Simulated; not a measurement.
in.yaml

```yaml
crystal:
  periodic: [false, false, false]
  atoms:
    - {symbol: Ga, position_ang: [0.015433, -0.015396, 0.032060]}
    - {symbol: H, position_ang: [0.667938, 0.648709, 1.385929]}
    - {symbol: H, position_ang: [-0.647081, -0.669490, 1.385941]}
    - {symbol: H, position_ang: [-1.767971, 1.763672, -3.672638]}
    - {symbol: H, position_ang: [0.679529, -0.677902, -1.316947]}
basis:
  gaussian: {orbitals: STO-3G}
total_charge: 1
magnetization: {spin_polarized: false, initial_magnetization: 2}
correlation: {method: mrci, electrons: outside_noble_gas}
scf: {lower_state_search: light}
```

```sh
$ dft run in.yaml --threads 1 --pin off --events-out ev --progress --plain --max-ram 2393MiB
```

(1) One thing in this input was set wrong on purpose, beside settings that are merely unusual. What is the gravest fault, and what does the program do?

Answers

(1) A method name that the input doesn't accept. How the run ends: refused.
```
Error: YAML parse error: error: line 13 column 23: unknown variant `mrci`, expected one of mp2, rpa, ccsd, ccsd_t, bccd, bccd_t, ccsdt, ccsdt_q, ccsdt_q_b, ccsdtq, fci, sc_nevpt2, fic_nevpt4_sd, fic_mrcisd_q, fic_mrcisd_q_relaxed
  --> <input>:13:23
   |
11 | total_charge: 1
12 | magnetization: {spin_polarized: false, initial_magnetization: 2}
13 | correlation: {method: mrci, electrons: outside_noble_gas}
   |                       ^ unknown variant `mrci`, expected one of mp2, rpa, ccsd, ccsd_t, bccd, bccd_t, ccsdt, ccsdt_q, ccsdt_q_b, ccsdtq, fci, sc_nevpt2, fic_nevpt4_sd, fic_mrcisd_q, fic_mrcisd_q_relaxed
14 | scf: {lower_state_search: light}
   |
```

Timing: the CCSD(T)/STO-3G run behind this (5 atoms in its input) lasted 0.03 s of wall time on one thread of Intel Xeon Platinum 8581C. The host was shared, so the time is rough. The program was a development build.
